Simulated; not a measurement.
Input file:

```yaml
crystal:
  periodic: [false, false, false]
  atoms:
    - {symbol: Pd, position_ang: [0.000000, 0.009091, 0.269034]}
    - {symbol: O, position_ang: [0.000000, -0.109196, -1.660761]}
    - {symbol: H, position_ang: [0.000000, 0.773476, -2.043215]}
basis:
  gaussian: {orbitals: def2-SVP}
total_charge: 1
magnetization: {spin_polarized: false, initial_magnetization: 2}
correlation: {method: ccsdt_q, electrons: outside_noble_gas}
```

```sh
$ dft run in.yaml --threads 2 --pin off --events-out ev --progress --plain --max-ram 16896MiB --backend cuda --devices 0, --max-vram 18GiB
```

Output:

```
888 factors; integrals over basis functions are off by at most 1.4e-7 eV
mean field evaluation 1: about -5493.8912 eV, gradient 4.0e1 eV
mean field evaluation 2: about -5494.0103 eV, gradient 4.0e1 eV
mean field evaluation 4: about -5497.7777 eV, gradient 1.3e1 eV
mean field evaluation 8: about -5499.4211 eV, gradient 2.3e0 eV
mean field evaluation 16: about -5499.5200 eV, gradient 1.3e-1 eV
mean field evaluation 32: about -5493.0733 eV, gradient 2.9e1 eV
mean field evaluation 64: about -5499.5228 eV, gradient 7.7e-4 eV
mean field evaluation 96: about -5498.7239 eV, gradient 1.6e-2 eV
mean field evaluation 128: about -5498.1227 eV, gradient 2.3e0 eV
mean field evaluation 160: about -5498.6960 eV, gradient 1.0e-2 eV
...
mean field -5499.52282211 eV, -202.1037360022 hartree, gradient 9.4e-6 eV, S^2 2.000000; 24 other end points of the search recorded, 0 dependent functions left out
...
determinant -5499.52282211 eV, -202.1037360022 hartree, with singles and doubles -5509.33878007 eV, -202.4644658037 hartree
determinant -5498.82982776 eV, -202.0782689293 hartree, with singles and doubles -5508.57167151 eV, -202.4362750839 hartree
determinant -5498.79054779 eV, -202.0768254173 hartree, with singles and doubles -5508.49814169 eV, -202.4335729130 hartree
determinant -5498.78133085 eV, -202.0764867010 hartree, with singles and doubles -5508.49746536 eV, -202.4335480584 hartree
determinant -5498.72390154 eV, -202.0743762125 hartree, with singles and doubles -5508.51406292 eV, -202.4341580075 hartree
determinant -5498.69595893 eV, -202.0733493406 hartree, with singles and doubles -5508.86574667 eV, -202.4470821468 hartree
determinant -5498.50910621 eV, -202.0664826297 hartree, with singles and doubles -5508.43889221 eV, -202.4313955348 hartree
determinant -5498.50573938 eV, -202.0663589013 hartree, with singles and doubles -5508.46019865 eV, -202.4321785321 hartree
determinant -5498.42076913 eV, -202.0632363019 hartree, with singles and doubles -5507.83899833 eV, -202.4093498412 hartree
determinant -5498.06009656 eV, -202.0499818296 hartree, with singles and doubles -5507.44939247 eV, -202.3950320900 hartree
determinant -5499.52282211 eV, -202.1037360022 hartree, with singles and doubles -5509.38894555 eV, -202.4663093511 hartree
determinant -5498.69595893 eV, -202.0733493406 hartree, with singles and doubles -5509.04753218 eV, -202.4537626410 hartree
5 core orbitals not correlated: weight in the atoms' cores, before any rotation towards them, 0.999 or more for the frozen orbitals, at most 0.000 for the correlated occupied ones
reference -5499.52282211 eV, -202.1037360022 hartree; 9, 7 occupied and 36, 38 virtual orbitals, 888 factors
second order -9.15774545 eV of doubles, -0.09678597 eV of singles
...
cycle  28  -10.25397372 eV  change   -3.7e-5 eV  update   2.0e-5
cycle  29  -10.25398073 eV  change   -7.0e-6 eV  update   1.5e-5
cycle  30  -10.25397531 eV  change    5.4e-6 eV  update   1.3e-5
cycle  31  -10.25396075 eV  change    1.5e-5 eV  update   1.1e-5
cycle  32  -10.25394324 eV  change    1.8e-5 eV  update   8.6e-6
cycle  33  -10.25395128 eV  change   -8.0e-6 eV  update   6.7e-6
cycle  34  -10.25396779 eV  change   -1.7e-5 eV  update   4.8e-6
cycle  35  -10.25397350 eV  change   -5.7e-6 eV  update   3.2e-6
cycle  36  -10.25397927 eV  change   -5.8e-6 eV  update   2.5e-6
cycle  37  -10.25398039 eV  change   -1.1e-6 eV  update   2.0e-6
perturbative correction -0.02687394 eV, -0.0009875992 hartree
Total energy: -5509.80367645 eV, -202.4815504304 hartree
```

The T1 diagnostic is 0.077.

Ran on 2 threads of AMD EPYC 7R13 with a shared H100 80 GB, shared host: 13 s wall, 0.96 GiB peak host memory.
